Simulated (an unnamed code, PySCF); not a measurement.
Complex: HCl (SMILES Cl) (first 2 atoms) with HCl (SMILES Cl); geometry from B3LYP-D3(BJ)/def2-TZVP, rigid monomers moved along the line of their centres of mass till Cl1···H4 is 2.24 Å.
(charge 0, multiplicity 1):
```xyz
4

Cl     0.1615     0.4701     0.0703
H     -0.6097    -0.4458    -0.3928
Cl    -0.6369    -0.8900     3.1936
H     -0.2174    -0.2446     2.1607
```

Monomers are frozen at their geometry in the pair; levels with a basis set take the counterpoise correction.

Correlated levels freeze the cores. CBS: X⁻³ extrapolation of the correlation energy, Hartree–Fock from the larger set.

Programs: unnamed code (Gaussian orbitals); PySCF for the dispersion terms. Values without a source in brackets are computed.

PBE/def2-TZVPPD gives -67.5 meV for the interaction energy.

Problem. How do the other levels lie against it? Give each less PBE: PBE-D3(BJ)/def2-TZVPPD, r2SCAN/def2-TZVPPD, PBE0/def2-TZVPPD, wB97M-V/def2-TZVPPD, MP2/CBS(aug-cc-pV(T+d)Z, aug-cc-pV(Q+d)Z), MP2/CBS(aug-cc-pV(T+d)Z, aug-cc-pV(Q+d)Z) + ΔCCSD(T)/aug-cc-pV(T+d)Z.

Solution. PBE-D3(BJ)/def2-TZVPPD -32.1; r2SCAN/def2-TZVPPD -0.5; PBE0/def2-TZVPPD 12.7; wB97M-V/def2-TZVPPD 17.6; MP2/CBS(aug-cc-pV(T+d)Z, aug-cc-pV(Q+d)Z) -11.2; MP2/CBS(aug-cc-pV(T+d)Z, aug-cc-pV(Q+d)Z) + ΔCCSD(T)/aug-cc-pV(T+d)Z 10.8 meV. 3 of 6 lie above PBE; the widest gap is to PBE-D3(BJ)/def2-TZVPPD.

The unnamed code is a first-principles code.
